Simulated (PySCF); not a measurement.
# C₄H₆N₂: runs on many settings

Aim: see how C₄H₆N₂ (`C=C/N=C\N=C`) answers to the choice of functional, basis, grid and SCF options.

Computed with PySCF 2.14.0, with density-fitted response routines of our own, on a single molecule in the gas phase. Atoms count from 0, in the outputs and in this text.

**1. The starting structure**

12 atoms, charge 0, multiplicity 1; geometry from: GFN2-xTB.

Bonds of the start (Å): C0–C1 1.33, C1–N2 1.37, N2–C3 1.27, C3–N4 1.36, N4–C5 1.25, C0–H6 1.08, C0–H7 1.08, C1–H8 1.09, C3–H9 1.09, C5–H10 1.09, C5–H11 1.08.

**2. NMR shieldings: KT2/pcSseg-1**

The job: settings as JSON, then the geometry in Å.

```
{"job": {"kind": "nmr", "xc": "KT2", "basis": "pcSseg-1", "pop": false, "scf": {"aux": "def2-qzvpp-jkfit"}}, "charge": 0, "multiplicity": 1}
C      1.669651    -1.361978    -0.809362
C      0.672782    -0.529188    -0.524987
N      0.930708     0.753798    -0.105397
C      0.050736     1.502720     0.429973
N     -1.273800     1.254979     0.574832
C     -1.869552     0.312423     1.145691
H      1.484563    -2.366504    -1.144572
H      2.692835    -1.054063    -0.687687
H     -0.366616    -0.851233    -0.636584
H      0.339435     2.520759     0.670890
H     -1.394795    -0.385077     1.839355
H     -2.934747     0.202679     0.986541
```

With the program's defaults for keys left out, this is: GIAO KT2/pcSseg-1 NMR shielding, non-relativistic, gas phase.

Launch:

```console
OMP_NUM_THREADS=1 python probes_run.py task.json out
```

One launch serves the whole session: the jobs run in the order shown.

Log:

```text
final grid: 99048 points
cycle   1  E = -269.8938395496  dE =  8.149e-01  |g| = 5.194e-01  |ddm| = 3.130e+00
cycle   2  E = -269.5906142011  dE =  3.032e-01  |g| = 1.136e+00  |ddm| = 1.656e+00
cycle   3  E = -269.9430139826  dE = -3.524e-01  |g| = 3.039e-01  |ddm| = 1.368e+00
cycle   4  E = -269.9657858978  dE = -2.277e-02  |g| = 1.070e-01  |ddm| = 3.351e-01
cycle   5  E = -269.9676618569  dE = -1.876e-03  |g| = 5.376e-02  |ddm| = 9.805e-02
cycle   6  E = -269.9682934071  dE = -6.316e-04  |g| = 1.571e-02  |ddm| = 4.070e-02
cycle   7  E = -269.9683551270  dE = -6.172e-05  |g| = 5.849e-03  |ddm| = 1.925e-02
cycle   8  E = -269.9683639049  dE = -8.778e-06  |g| = 1.987e-03  |ddm| = 6.479e-03
cycle   9  E = -269.9683649666  dE = -1.062e-06  |g| = 3.862e-04  |ddm| = 1.964e-03
cycle  10  E = -269.9683650051  dE = -3.844e-08  |g| = 7.263e-05  |ddm| = 3.913e-04
cycle  11  E = -269.9683650063  dE = -1.253e-09  |g| = 3.579e-05  |ddm| = 9.208e-05
cycle  12  E = -269.9683650066  dE = -2.907e-10  |g| = 5.187e-06  |ddm| = 3.228e-05
converged SCF energy = -269.9683650066

GIAO shielding tensors (ppm)
atom      isotropic    diamagn.    paramagn.     s11        s22        s33       span
  0 C       73.594     253.703    -180.109    -22.084     82.378    160.489    182.573
  1 C       52.286     258.848    -206.562    -45.609     62.773    139.694    185.303
  2 N      -16.409     328.975    -345.384   -249.865    -37.672    238.310    488.174
  3 C       43.084     253.487    -210.402    -22.930     52.792     99.392    122.323
  4 N     -116.997     332.187    -449.184   -417.917    -83.932    150.857    568.774
  5 C       41.077     256.807    -215.730    -33.210     21.293    135.147    168.357
  6 H       26.627      30.638      -4.011     24.208     26.131     29.542      5.334
  7 H       25.921      30.587      -4.666     23.313     25.504     28.947      5.634
  8 H       24.808      35.065     -10.258     22.536     23.237     28.650      6.114
  9 H       23.624      28.915      -5.291     20.966     24.230     25.675      4.709
 10 H       24.182      32.013      -7.831     21.621     23.974     26.950      5.330
 11 H       24.250      29.108      -4.858     23.015     24.669     25.066      2.050
```

It took 19 s on 1 thread of Arm Neoverse N1, shared host; peak memory 0.55 GiB.

The references, computed at this level on geometries of the same kind, shield at (ppm): 1H TMS 31.62, 13C TMS 185.6, 15N NH3 266.5. Their shielding less the atom's gives the shift. The references are single molecules in the gas phase, so shifts against H2O, NH3, PH3, H3PO4 or CFCl3 are not on the usual liquid scales and can be off by tens of ppm.

```csv
atoms,environment,σ (ppm),δ (ppm)
C5,C=N carbon,41.1,144.5
C3,C=N carbon,43.1,142.5
C1,alkene CH,52.3,133.3
C0,terminal =CH2 carbon,73.6,112.0
H9,hydrogen on a C=N carbon,23.62,8.00
H10,hydrogen on a C=N carbon,24.18,7.44
H11,hydrogen on a C=N carbon,24.25,7.37
H8,hydrogen on an alkene CH,24.81,6.82
H7,hydrogen on a terminal =CH2 carbon,25.92,5.70
H6,hydrogen on a terminal =CH2 carbon,26.63,5.00
N4,imine nitrogen,-117.0,383.5
N2,imine nitrogen,-16.4,282.9
```

**3. Indirect couplings: PBE0/Sadlej pVTZ**

The job, as its differences from that of step 2:

```diff
@@ -1,2 +1,2 @@
-{"job": {"kind": "nmr", "xc": "KT2", "basis": "pcSseg-1", "pop": false, "scf": {"aux": "def2-qzvpp-jkfit"}}, "charge": 0, "multiplicity": 1}
+{"job": {"kind": "j", "xc": "PBE0", "basis": "Sadlej pVTZ"}, "charge": 0, "multiplicity": 1}
 C      1.669651    -1.361978    -0.809362
```

Method: PBE0/Sadlej pVTZ indirect spin-spin coupling, non-relativistic, gas phase.

Log:

```text
coarse grid: 10192 points
cycle   1  E = -265.1334035380  dE =  9.461e-01  |g| = 4.315e-01  |ddm| = 4.427e+01
cycle   2  E = -265.0472064866  dE =  8.620e-02  |g| = 7.318e-01  |ddm| = 3.981e+00
cycle   3  E = -265.1825987657  dE = -1.354e-01  |g| = 1.042e-01  |ddm| = 2.546e+00
cycle   4  E = -265.1842577552  dE = -1.659e-03  |g| = 6.612e-02  |ddm| = 8.725e-01
cycle   5  E = -265.1851615893  dE = -9.038e-04  |g| = 1.732e-02  |ddm| = 2.685e-01
cycle   6  E = -265.1852271129  dE = -6.552e-05  |g| = 3.799e-03  |ddm| = 1.449e-01
cycle   7  E = -265.1852304010  dE = -3.288e-06  |g| = 1.654e-03  |ddm| = 2.829e-02
final grid: 99048 points
cycle   8  E = -265.1971022595  dE = -3.055e-05  |g| = 5.748e-03  |ddm| = 3.740e-01
cycle   9  E = -265.1970998402  dE =  2.419e-06  |g| = 6.567e-03  |ddm| = 1.577e-01
cycle  10  E = -265.1971106649  dE = -1.082e-05  |g| = 1.476e-03  |ddm| = 5.146e-02
cycle  11  E = -265.1971112722  dE = -6.073e-07  |g| = 2.539e-04  |ddm| = 1.086e-02
cycle  12  E = -265.1971112826  dE = -1.039e-08  |g| = 1.558e-04  |ddm| = 1.377e-03
cycle  13  E = -265.1971112874  dE = -4.811e-09  |g| = 3.772e-05  |ddm| = 6.609e-04
cycle  14  E = -265.1971112877  dE = -2.831e-10  |g| = 1.656e-05  |ddm| = 2.080e-04
converged SCF energy = -265.1971112877

Indirect spin-spin couplings (Hz)
  i      j    bonds     total        FC       PSO       DSO        SD
  0 C    1 C    1     82.828    91.512    -8.855     0.171         -
  0 C    2 N    2     -8.827    -9.742     0.049     0.014     0.852
  0 C    3 C    3     10.844    10.117     0.834    -0.107         -
  0 C    5 C    5      0.970     1.066    -0.054    -0.041         -
  0 C    6 H    1    145.060   144.353     0.096     0.611         -
  0 C    7 H    1    146.527   145.969    -0.090     0.648         -
  0 C    8 H    2      5.655     7.222    -1.089    -0.478         -
  0 C    9 H    4     -1.865    -1.836     0.361    -0.389         -
  0 C   10 H    6      0.526     0.534     0.054    -0.062         -
  0 C   11 H    6     -0.166    -0.076     0.135    -0.224         -
  1 C    2 N    1     -1.025    -2.454     2.217    -0.101    -0.687
  1 C    3 C    2     -6.015    -5.899    -0.064    -0.052         -
  1 C    4 N    3     -2.656    -2.731     0.087    -0.007    -0.004
  1 C    5 C    4     -1.551    -1.561    -0.017     0.027         -
  1 C    6 H    2      0.967     2.727    -1.295    -0.465         -
  1 C    7 H    2     -6.420    -4.570    -1.393    -0.457         -
  1 C    8 H    1    140.617   139.815    -0.288     1.090         -
  1 C    9 H    3     11.984    12.299     0.277    -0.592         -
  1 C   11 H    5      0.341     0.392     0.101    -0.151         -
  2 N    3 C    1     -4.330    -8.201     5.839    -0.094    -1.875
  2 N    4 N    2     -0.904    -0.522    -0.303    -0.010    -0.069
  2 N    5 C    3     -1.714    -2.067    -0.097     0.026     0.424
  2 N    6 H    3     -7.630    -7.814    -0.004     0.205    -0.017
  2 N    7 H    3     -3.651    -3.774     0.186    -0.039    -0.023
  2 N    8 H    2      1.836     1.384     0.291     0.127     0.033
  2 N    9 H    2    -12.728   -13.617     0.836     0.160    -0.107
  2 N   10 H    4     -0.293    -0.091    -0.063     0.027    -0.167
  2 N   11 H    4      0.192     0.230    -0.130     0.164    -0.072
  3 C    4 N    1      0.961    -1.598     2.605    -0.110     0.065
  3 C    5 C    2     -5.715    -5.357    -0.254    -0.104         -
  3 C    7 H    4     -1.592    -1.659     0.380    -0.313         -
  3 C    8 H    3      7.009     7.362    -0.321    -0.033         -
  3 C    9 H    1    188.263   187.611    -0.444     1.096         -
  3 C   10 H    3      7.054     7.144    -0.001    -0.089         -
  3 C   11 H    3     13.605    13.866     0.327    -0.589         -
  4 N    5 C    1    -10.370   -15.942     7.660    -0.063    -2.024
  4 N    6 H    5      0.596     0.483    -0.041     0.089     0.065
  4 N    7 H    5      0.493     0.383    -0.015     0.109     0.015
  4 N    8 H    4     -1.114    -0.859    -0.161    -0.123     0.029
  4 N    9 H    2     -9.208    -9.805     0.563     0.095    -0.061
  4 N   10 H    2      4.971     3.615     1.244     0.245    -0.133
  4 N   11 H    2     -7.587    -8.973     1.402     0.205    -0.220
  5 C    6 H    6     -0.730    -0.713     0.093    -0.110         -
  5 C    7 H    6     -0.667    -0.590     0.144    -0.220         -
  5 C    8 H    5      2.112     1.857    -0.145     0.400         -
  5 C    9 H    3      7.404     7.760     0.250    -0.607         -
  5 C   10 H    1    152.184   152.183    -0.762     0.763         -
  5 C   11 H    1    170.541   170.524    -0.689     0.705         -
  6 H    7 H    2     -1.233    -0.393     2.788    -3.628         -
  6 H    8 H    3      6.534     6.837     0.201    -0.504         -
  6 H    9 H    5      1.120     1.518     1.078    -1.476         -
  6 H   10 H    7     -0.612    -0.569     0.150    -0.192         -
  6 H   11 H    7     -0.221    -0.071     0.432    -0.581         -
  7 H    8 H    3     11.379    12.789     1.783    -3.193         -
  7 H    9 H    5      1.238     1.465     0.691    -0.918         -
  7 H   10 H    7     -0.596    -0.447     0.387    -0.535         -
  7 H   11 H    7     -0.301    -0.013     0.731    -1.019         -
  8 H    9 H    4     -0.979    -0.288     1.386    -2.077         -
  8 H   10 H    6      0.472     0.128    -0.772     1.117         -
  9 H   10 H    4     -2.295    -1.825     1.083    -1.553         -
  9 H   11 H    4     -2.141    -1.559     1.404    -1.986         -
 10 H   11 H    2     13.601    14.483     2.450    -3.332         -
```

Wall time 43 s (1 thread of Arm Neoverse N1, shared host); peak memory 0.82 GiB.

The basis is not made for couplings: without tight functions at the nuclei these values are rough.

A choice of the couplings up to four bonds, sorted by the number of bonds; isotopes 13C, 1H, 15N:

```csv
pair,bonds,J (Hz),Fermi contact (Hz),dihedral (°)
C3–H9,1,188.3,187.6,–
C5–H11,1,170.5,170.5,–
C5–H10,1,152.2,152.2,–
C0–H7,1,146.5,146.0,–
C0–H6,1,145.1,144.4,–
C1–H8,1,140.6,139.8,–
C0–C1,1,82.8,91.5,–
N4–C5,1,-10.4,-15.9,–
N2–C3,1,-4.3,-8.2,–
H10–H11,2,13.6,14.5,–
N2–H9,2,-12.7,-13.6,–
N4–H9,2,-9.2,-9.8,–
C0–N2,2,-8.8,-9.7,–
N4–H11,2,-7.6,-9.0,–
C1–H7,2,-6.4,-4.6,–
C1–C3,2,-6.0,-5.9,–
C3–C5,2,-5.7,-5.4,–
C0–H8,2,5.7,7.2,–
C3–H11,3,13.6,13.9,-169
C1–H9,3,12.0,12.3,-176
H7–H8,3,11.4,12.8,-179
C0–C3,3,10.8,10.1,-166
N2–H6,3,-7.6,-7.8,-180
C5–H9,3,7.4,7.8,-132
C3–H10,3,7.1,7.1,15
C3–H8,3,7.0,7.4,15
H6–H8,3,6.5,6.8,-1
H9–H10,4,-2.3,-1.8,–
H9–H11,4,-2.1,-1.6,–
C0–H9,4,-1.9,-1.8,–
C3–H7,4,-1.6,-1.7,–
C1–C5,4,-1.6,-1.6,–
N4–H8,4,-1.1,-0.9,–
```

The spin-dipole term was solved for some atoms only; pairs without it lack that part.

Quadrupole couplings from the field gradients of the same density:

```csv
atom,isotope,eQq/h (MHz),η
N4,14N,-4.562,0.38
N2,14N,-4.338,0.14
```

Shifts (KT2/pcSseg-1, unscaled) and these couplings together give the proton spectrum at 500 MHz below.

1H NMR δ 8.00 (tq, J = 2.2, 1.1 Hz, 1H), 7.44 (m, 1H), 7.37 (m, 1H), 6.82 (ddd, J = 11.4, 6.5, 1.0 Hz, 1H), 5.70 (dt, J = 11.4, 1.2 Hz, 1H), 5.00 (dt, J = 6.5, 1.2 Hz, 1H).

**4. Excited states and response: PBE0/pcSseg-0**

The job, as its differences from that of step 3:

```diff
@@ -1,2 +1,2 @@
-{"job": {"kind": "j", "xc": "PBE0", "basis": "Sadlej pVTZ"}, "charge": 0, "multiplicity": 1}
+{"job": {"kind": "uv", "xc": "PBE0", "basis": "pcSseg-0", "nstates": 1, "ntriplets": 0, "tda": false, "scf": {"conv": 1e-08, "guess": "huckel"}}, "charge": 0, "multiplicity": 1}
 C      1.669651    -1.361978    -0.809362
```

Level: TDDFT PBE0/pcSseg-0, vertical, gas phase, core orbitals frozen in the response.

Log:

```text
final grid: 99048 points
cycle   1  E = -260.6152445799  dE =  9.787e-01  |g| = 3.810e+00  |ddm| = 5.524e+00
cycle   2  E = -257.6057177305  dE =  3.010e+00  |g| = 4.858e+00  |ddm| = 6.728e+00
cycle   3  E = -263.9974015707  dE = -6.392e+00  |g| = 1.245e+00  |ddm| = 5.526e+00
cycle   4  E = -264.1000455892  dE = -1.026e-01  |g| = 1.163e+00  |ddm| = 3.002e+00
cycle   5  E = -264.5060622043  dE = -4.060e-01  |g| = 2.956e-01  |ddm| = 1.547e+00
cycle   6  E = -264.5207430817  dE = -1.468e-02  |g| = 1.503e-01  |ddm| = 4.243e-01
cycle   7  E = -264.5250625645  dE = -4.319e-03  |g| = 5.845e-02  |ddm| = 1.831e-01
cycle   8  E = -264.5258786894  dE = -8.161e-04  |g| = 7.867e-03  |ddm| = 5.549e-02
cycle   9  E = -264.5258929509  dE = -1.426e-05  |g| = 3.996e-03  |ddm| = 1.225e-02
cycle  10  E = -264.5258974881  dE = -4.537e-06  |g| = 4.431e-04  |ddm| = 5.446e-03
cycle  11  E = -264.5258975524  dE = -6.429e-08  |g| = 1.846e-04  |ddm| = 7.716e-04
cycle  12  E = -264.5258975613  dE = -8.901e-09  |g| = 7.287e-05  |ddm| = 2.965e-04
converged SCF energy = -264.5258975613

Static polarisability (au): isotropic 57.218, principal 28.207 51.882 91.565

Singlet excitations
state   eV       nm        f      main configurations
  1   3.3795    366.9   0.02689   H->L 0.91
```

Wall time 6 s (1 thread of Arm Neoverse N1, shared host).

Frontier orbitals and where they lie:

```csv
orbital,eV,atoms
HOMO−3,-9.99,"N4 29 %, C5 29 %, N2 10 %"
HOMO−2,-8.64,"N4 41 %, C1 20 %, C0 14 %"
HOMO−1,-7.39,"N2 63 %, C1 7 %, C3 7 %"
HOMO,-6.38,"C0 28 %, N2 27 %, N4 22 %"
LUMO,-1.58,"C5 43 %, N4 25 %, N2 12 %"
LUMO+1,-0.31,"C0 26 %, C3 23 %, N4 18 %"
LUMO+2,1.97,"C1 23 %, N2 20 %, H10 17 %"
```

With each of the 1 states as a Gaussian band of 0.4 eV half-width at 1/e, the curve within the window shown has maxima at 367 nm (ε 1,100) L/(mol cm). Beyond the last state computed it falls off for lack of states. The curve at chosen wavelengths:

| nm | ε (L/mol/cm) |
| --- | --- |
| 337 | 620 |
| 341 | 721 |
| 346 | 839 |
| 350 | 922 |
| 354 | 990 |
| 359 | 1052 |
| 363 | 1080 |
| 368 | 1088 |
| 372 | 1074 |
| 376 | 1044 |
| 381 | 988 |
| 385 | 930 |
| 389 | 865 |
| 394 | 777 |
| 398 | 704 |
| 402 | 632 |
| 407 | 545 |
| 411 | 479 |
| 415 | 417 |
| 420 | 348 |
| 424 | 298 |
| 429 | 244 |
| 433 | 206 |
| 437 | 174 |
| 442 | 139 |
| 446 | 115 |

Further results of this job:

```csv
property,computed
dipole moment (D),3.10
polarisability (Å³),8.48
HOMO–LUMO gap (eV),4.80
−ε(HOMO) (eV),6.38
```

(Part 1 of 2 ends here.)
